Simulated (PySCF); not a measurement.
# singlet NO+ at 6 levels

Wanted: a comparison of 6 runs (B3LYP/def2-TZVPPD, BHLYP/def2-TZVPPD, BLYP/def2-TZVPPD, PBE/def2-TZVPPD, SVWN5/def2-TZVPPD, r2SCAN/def2-TZVPPD) of singlet NO+. 

Program for the calculation: PySCF 2.14.0.

5 further runs of the same task are left out: 2 that didn't finish, 3 set aside as unsound or not needed.

### 1 The molecule

The species is NO+ (2 atoms), meant as a singlet with charge +1. SMILES of the parent species: `[N]=O`. The shape is that of a PBE0-D4/def2-TZVP optimisation. That shape belongs to the parent species and isn't relaxed for this state.

Bond lengths: N1–O2 1.140 Å.

### 2 The energy at B3LYP/def2-TZVPPD (run 1)

job.py

```python
from pyscf import gto, dft

system = gto.M(
    atom='N -0.483620 0.177030 -0.243990; O 0.483620 -0.177030 0.243990',
    spin=0,
    max_memory=1860,
    verbose=3,
    charge=1,
    basis='def2-tzvppd',
)

mf = dft.RKS(system, xc='b3lyp')
mf.grids.level = 5
mf.conv_tol = 1e-10
mf.kernel()
if not mf.converged:
    mf = mf.newton().run(mf.mo_coeff, mf.mo_occ)

etot = mf.e_tot
print('E(%s) = %.9f' % ('B3LYP', etot))
```

Command:

```sh
$ OMP_NUM_THREADS=1 python job.py
```

What it wrote:

```text
converged SCF energy = -129.57509774327
E(B3LYP) = -129.575097743
```

Wall time 3.6 s (1 thread of Arm Neoverse V2, shared host); peak memory 0.35 GiB.

### 3 The energy at BHLYP/def2-TZVPPD (run 2)

input.py

```python
from pyscf import gto, dft

molecule = gto.M(
    atom='''
N   -0.483620   0.177030  -0.243990
O    0.483620  -0.177030   0.243990
''',
    spin=0,
    basis='def2-tzvppd',
    charge=1,
    verbose=3,
    max_memory=1860,
)

mf = dft.RKS(molecule)
mf.xc = 'bhandhlyp'
mf.grids.level = 5
mf.conv_tol = 1e-10
mf.kernel()
if not mf.converged:
    mf = mf.newton().run(mf.mo_coeff, mf.mo_occ)

energy = mf.e_tot
print('Final energy', energy)
```

Command:

```sh
$ OMP_NUM_THREADS=1 python input.py
```

What it wrote:

```text
converged SCF energy = -129.500171595154
Final energy -129.50017159515397
```

It took 3.3 s on 1 thread of Arm Neoverse V2, shared host; peak memory 0.35 GiB.

Runs 3 to 5 aren't shown in full; the table further down has their settings and results.

### 4 A single-point energy at r2SCAN/def2-TZVPPD (run 6)

job.py

```python
from pyscf import gto, dft

mol = gto.Mole()
mol.atom = [
    ('N', (-0.483620, 0.177030, -0.243990)),
    ('O', (0.483620, -0.177030, 0.243990)),
]
mol.max_memory = 1860
mol.basis = 'def2-tzvppd'
mol.spin = 0
mol.verbose = 3
mol.charge = 1
mol.build()

mf = dft.RKS(mol)
mf.xc = 'r2scan'
mf.conv_tol = 1e-10
mf.grids.level = 5
mf.kernel()
if not mf.converged:
    mf = mf.newton().run(mf.mo_coeff, mf.mo_occ)

energy = mf.e_tot
print('E = %.10f Eh' % energy)
```

Command:

```sh
$ OMP_NUM_THREADS=1 python job.py
```

What it wrote:

```text
converged SCF energy = -129.515304828882
E = -129.5153048289 Eh
```

Wall time 6.6 s (1 thread of Arm Neoverse V2, shared host); peak memory 0.39 GiB.

### 5 Overview of the runs

| run | level | energy (Eh) | HOMO energy (eV) | LUMO energy (eV) | HOMO–LUMO gap (eV) | wall time |
| --- | --- | --- | --- | --- | --- | --- |
| 1 | B3LYP/def2-TZVPPD | -129.575098 | -24.86 | -14.34 | 10.51 | 3.6 s |
| 2 | BHLYP/def2-TZVPPD | -129.500172 | -27.30 | -12.45 | 14.84 | 3.3 s |
| 3 | BLYP/def2-TZVPPD | -129.581157 | -22.97 | -15.32 | 7.65 | 3.6 s |
| 4 | PBE/def2-TZVPPD | -129.456975 | -23.00 | -15.36 | 7.64 | 3.6 s |
| 5 | SVWN5/def2-TZVPPD | -128.611556 | -23.08 | -15.62 | 7.46 | 2.5 s |
| 6 | r2SCAN/def2-TZVPPD | -129.515305 | -23.58 | -15.19 | 8.40 | 6.6 s |

### 6 Outcome

| quantity | value |
| --- | --- |
| run 6: total energy | -129.51530 Eh |
| run 6: HOMO energy | -23.58 eV |
| run 6: LUMO energy | -15.19 eV |
| run 6: HOMO–LUMO gap | 8.40 eV |

The HOMO–LUMO gap runs from 7.46 eV (SVWN5/def2-TZVPPD) to 14.84 eV (BHLYP/def2-TZVPPD). Totals of different functionals can't be ranked against each other. All runs together took 23 s, the longest 6.6 s.
